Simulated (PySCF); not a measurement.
Method: M06-2X/def2-TZVP // PBE0-D3(BJ)/def2-SVP (PySCF). Gas-phase values, no solvent. 

Reference species (SMILES): `N` (neutral, multiplicity 1).

```yaml
dipole_moment: 1.80 D
```

Changed species: `c1ccncc1` (free base pyridine; the reference has free base NH3).

Give the shifts of the dipole moment.

the dipole moment goes up by 0.42 D, to 2.22 D.
